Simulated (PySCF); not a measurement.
This triplet is an excited state, 3.89 eV above the relaxed singlet at the level composite: frozen-core CCSD(T) with HF/cc-pVQZ and the correlation energy extrapolated as X^-3 from cc-pVTZ and cc-pVQZ, plus CCSDT(Q) minus CCSD(T) in cc-pVDZ.

B3LYP has the VWN-RPA correlation part, as in Gaussian. 

**C2H2, SMILES `C#C` (excited triplet) (charge 0, multiplicity 3)**

These are B3LYP-D3(BJ)/def2-TZVP (PySCF 2.14.0) values and carry that method's errors.

```json
{
  "highest_occupied_spin_orbital": "-6.09 eV",
  "dipole_moment": "1.21 D",
  "total_energy": "-77.2288 Ha",
  "cost": "around 12 core-seconds (rough)"
}
```

Bonds (Å): C1–C2 1.324, C1–H3 1.093, C2–H4 1.093. Angles (°): C2–C1–H3 128.7, C1–C2–H4 128.7.
Charge 0, spin multiplicity 3.
